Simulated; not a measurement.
in.yaml

```yaml
crystal:
  periodic: [false, false, false]
  atoms:
    - {symbol: C, position_ang: [0.000000, 0.000000, 0.881175]}
    - {symbol: B, position_ang: [0.000000, 0.000000, -0.506625]}
    - {symbol: P, position_ang: [0.000000, 0.000000, -2.326225]}
    - {symbol: H, position_ang: [0.000000, 0.000000, 1.951675]}
basis:
  gaussian: {orbitals: STO-3G}
total_charge: 1
magnetization: {spin_polarized: false, initial_magnetization: 4}
hamiltonian: {pseudopotentials: {relativity: none}}
correlation: {method: fic_nevpt4_sd, electrons: outside_noble_gas, active_space: {window: {electrons: 6, orbitals: 6}, states: [{multiplicity: 5, weights: [1, 1, 1]}], root: 2}}
```

```sh
$ dft run in.yaml --threads 1 --pin off --events-out ev --progress --plain --max-ram 2393MiB
```

Task: Roughly how long does this take on 1 thread of Arm Neoverse V1, shared host, and how much host memory?

Result: 0.99 s wall and 0.19 GiB.

```
333 factors; integrals over basis functions are off by at most 3.9e-8 eV
mean field evaluation 1: about -10854.2731 eV, gradient 1.1e1 eV
mean field evaluation 2: about -10854.2898 eV, gradient 1.1e1 eV
mean field evaluation 4: about -10854.8542 eV, gradient 8.0e-1 eV
mean field evaluation 8: about -10854.8570 eV, gradient 4.6e-3 eV
mean field evaluation 16: about -10852.9513 eV, gradient 2.9e-4 eV
mean field evaluation 32: about -10854.2731 eV, gradient 1.1e1 eV
mean field -10854.85701057 eV, -398.9086374520 hartree, gradient 6.3e-6 eV, S^2 6.000000; 4 other end points of the search recorded, 0 dependent functions left out
reference -10854.85701057 eV, -398.9086374520 hartree; 15, 11 occupied and 5, 9 virtual orbitals, 333 factors
state -10854.45802575 eV, -398.8939750303 hartree
state -10853.87974919 eV, -398.8727237589 hartree
state -10852.81998133 eV, -398.8337780083 hartree
state -10854.45802575 eV, -398.8939750303 hartree; corrected -10857.53278780 eV, -399.0069704515 hartree
state -10853.87974919 eV, -398.8727237589 hartree; corrected -10856.84377787 eV, -398.9816498039 hartree
state -10852.81998133 eV, -398.8337780083 hartree; corrected -10856.75442054 eV, -398.9783659824 hartree
Total energy: -10856.75442054 eV, -398.9783659824 hartree
```

Natural occupations, averaged over the states: 1.3320 1.3232 1.2911 1.0090 0.9725 0.0723.

Before any correction even the lowest state lies above the reference determinant, by 0.40 eV, so the averaged orbitals or the space serve it badly.
